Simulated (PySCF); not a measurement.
A small calculation by hand: dipole moment from atomic charges

hydrogen chloride (ClH), SMILES Cl. Atoms are numbered in the order given.

```xyz
2

Cl     0.0000     0.0000    -0.0713
H      0.0000     0.0000     1.2113
```
Charge 0, spin multiplicity 1.

Geometry optimised at B3LYP-D3(BJ)/def2-TZVPD.

Charges (e) from PySCF with CAM-B3LYP/def2-TZVPD:

```json
[
 {"atom": "Cl1", "ESP fit": "-0.232", "IAO": "-0.212"},
 {"atom": "H2", "ESP fit": "0.232", "IAO": "0.212"}
]
```

The dipole moment of the full density is 1.13 D.

Question: What dipole moment does each set of point charges give, and which comes closer to that of the density?

Answer: 
μ = Σ q r, and 1 e Å = 4.8032 D.
ESP fit: Σ q r = (0.000, 0.000, 0.298) e Å, |μ| = 1.43 D.
IAO: Σ q r = (0.000, 0.000, 0.272) e Å, |μ| = 1.31 D.
IAO comes closer in size. Point charges leave out the atoms' own dipoles (lone pairs, polarised bonds); a fit to the potential can make up for them only in part, since two charges on the nuclei can't match both the dipole and the higher moments. Here it overshoots the dipole by more than IAO does.
